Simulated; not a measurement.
A nudged elastic band was laid between two geometries of C4H5FS (11 atoms, charge 0, multiplicity 1).

Method: RKS PBE0-D4/def2-SVP.

```yaml
movable_images: 9
climbing_image: yes
spring: 5.0 eV/Å²
optimiser: quadratic models (default)
start_path: through a guess of the saddle point
force_threshold: 0.05 eV/Å
iteration_limit: 56
end_points: relaxed
```

Initial state:

```xyz
11
Properties=species:S:1:pos:R:3
C -1.015 -1.046 -0.347
C -0.097 -0.082 -0.148
C 0.374 0.715 -1.268
S 1.476 1.909 -1.179
C 0.463 0.200 1.215
F -0.085 -0.633 2.152
H -1.378 -1.652 0.486
H -1.414 -1.241 -1.346
H -0.079 0.454 -2.238
H 1.559 0.071 1.203
H 0.263 1.249 1.493
```

Final state:

```xyz
11
Properties=species:S:1:pos:R:3
C -1.149 -1.256 -0.106
C -0.249 -0.248 -0.106
C 0.004 0.365 -1.404
S 1.164 1.581 -1.344
C 0.423 0.170 1.175
F -0.008 -0.567 2.246
H -1.408 -1.792 0.811
H -1.622 -1.535 -1.049
H 1.171 1.934 -2.657
H 1.518 0.053 1.081
H 0.220 1.238 1.374
```

(1) Which bonds break or form, and what moves?

(2) Give the energies along the band, and the barrier.

(3) What is the geometry of the highest image?

(4) What are the harmonic wavenumbers there?

Results:

(1) Bonds broken: C3–H9. Bonds formed: S4–H9.

(2) The forces met the threshold. The highest image is number 6 of 0 to 10, 79.3 kcal/mol above the first end and 28.7 kcal/mol above the last; the last end lies 50.6 kcal/mol above the first. A vibrational analysis at the climbing image gives one clearly imaginary mode, 1663i cm⁻¹: a first-order saddle point. The orbitals stay closed-shell, which can raise the energy where a bond breaks towards radicals; this wasn't checked here.

| image | path coordinate (Å) | energy (kcal/mol) | C3–H9 (Å) | S4–H9 (Å) |
| --- | --- | --- | --- | --- |
| 0 | 0.00 | 0.0 | 1.10 | 2.38 |
| 1 | 0.25 | 1.0 | 1.10 | 2.35 |
| 2 | 0.50 | 5.3 | 1.10 | 2.26 |
| 3 | 0.75 | 17.1 | 1.10 | 2.08 |
| 4 | 0.99 | 39.2 | 1.14 | 1.86 |
| 5 | 1.24 | 66.5 | 1.25 | 1.63 |
| 6 | 1.49 | 79.3 | 1.46 | 1.45 |
| 7 | 1.76 | 70.3 | 1.74 | 1.35 |
| 8 | 2.03 | 57.9 | 2.01 | 1.34 |
| 9 | 2.31 | 51.7 | 2.23 | 1.35 |
| 10 | 2.58 | 50.6 | 2.32 | 1.36 |

(3) 
```xyz
11
Properties=species:S:1:pos:R:3:forces:R:3
C -1.105 -1.181 -0.197 0.01 0.01 -0.01
C -0.195 -0.187 -0.116 0.00 -0.01 0.01
C 0.144 0.498 -1.348 0.03 0.02 0.00
S 1.330 1.760 -1.303 -0.01 -0.01 0.01
C 0.446 0.189 1.191 0.00 0.01 -0.03
F -0.024 -0.577 2.221 -0.01 -0.01 0.01
H -1.408 -1.751 0.685 0.00 0.00 0.00
H -1.541 -1.417 -1.170 -0.01 -0.01 0.01
H 0.628 1.290 -2.476 -0.01 0.00 0.00
H 1.542 0.066 1.121 0.00 0.00 0.00
H 0.248 1.253 1.413 0.00 0.00 0.00
```

(4) 1663i, 48, 108, 164, 294, 316, 418, 474, 573, 718, 788, 919, 1002, 1003, 1036, 1148, 1262, 1314, 1383, 1430, 1476, 1680, 2266, 3048, 3100, 3177, 3297 cm⁻¹.

Time of the run: 4.6 min on 2 threads of Arm Neoverse V1, with other jobs on the host, peak memory 0.27 GiB.
